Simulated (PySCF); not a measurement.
Input for PySCF:
```python
from pyscf import gto, scf, mp

mol = gto.M(
    atom='''
C     1.482554    0.659323   -0.016558
C    -0.031544    0.783952    0.002485
S    -0.844717   -0.823715    0.008237
H    -0.371046    1.312006    0.895435
H    -0.392973    1.316748   -0.878969
H     1.933955    1.649482   -0.019490
H     1.830643    0.118414    0.860426
H     1.808830    0.123132   -0.904755
''',
    basis='def2-sv(p)',
    charge=0,
    spin=3,
    verbose=4,
)

mf = scf.UHF(mol)
mf.kernel()

pt = mp.MP2(mf)
pt.kernel()
print('E(MP2) = %.10f' % pt.e_tot)
```

What does this run give for the number of basis functions, SCF-reference <S^2>, SCF-reference dipole moment, MP2 correlation energy?


```
Item                              Value
---------------------------  ----------
number of basis functions            56
SCF-reference <S^2>               3.758
SCF-reference dipole moment      0.26 D
MP2 correlation energy       -0.3625 Eh
```

With `spin=3` this is a quartet of the ethylthiyl radical, CH3CH2S, and so an excited state: the ground state is a doublet. The SCF solution isn't shown to be the lowest quartet either.
